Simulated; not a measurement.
Input (PBE0/STO-3G):

Input:
```yaml
crystal:
  periodic: [false, false, false]
  atoms:
    - {symbol: C, position_ang: [1.17148061, -0.30103000, -0.02185938]}
    - {symbol: C, position_ang: [0.00707414, 0.65997832, -0.12802736]}
    - {symbol: N, position_ang: [-1.27918118, -0.05648449, 0.03431982]}
    - {symbol: H, position_ang: [2.13081144, 0.22925184, 0.07838298]}
    - {symbol: H, position_ang: [1.10795195, -1.02382691, 0.85462919]}
    - {symbol: H, position_ang: [1.26619138, -0.95524367, -0.90428970]}
    - {symbol: H, position_ang: [0.08038441, 1.35802371, 0.72559417]}
    - {symbol: H, position_ang: [-1.20429109, -0.82735961, 0.73657031]}
    - {symbol: H, position_ang: [-1.49810838, -0.53914382, -0.83180536]}
basis:
  gaussian:
    orbitals: STO-3G
hamiltonian:
  xc: {name: PBE0}
total_charge: -1
```

Output:

```
Functional definition: PBE0
integrals: 0.01 GiB planned
291 factors; integrals over basis functions are off by at most 3.0e-5 eV
mean field: 0.07 GiB planned
mean field evaluation 1: about -3604.3108 eV, gradient 1.5e1 eV
mean field evaluation 2: about -3604.7037 eV, gradient 1.2e1 eV
mean field evaluation 4: about -3605.1560 eV, gradient 9.0e-2 eV
mean field evaluation 8: about -3605.1474 eV, gradient 1.9e-3 eV
mean field -3605.14737528 eV, -132.4867223848 hartree, gradient 3.3e-5 eV, S^2 0.000000; 0 other end points of the search recorded, 0 dependent functions left out
reference -3605.14738902 eV, -132.4867228899 hartree; 13, 13 occupied and 8, 8 virtual orbitals, 291 factors
Total energy: -3605.14738902 eV, -132.4867228899 hartree
```
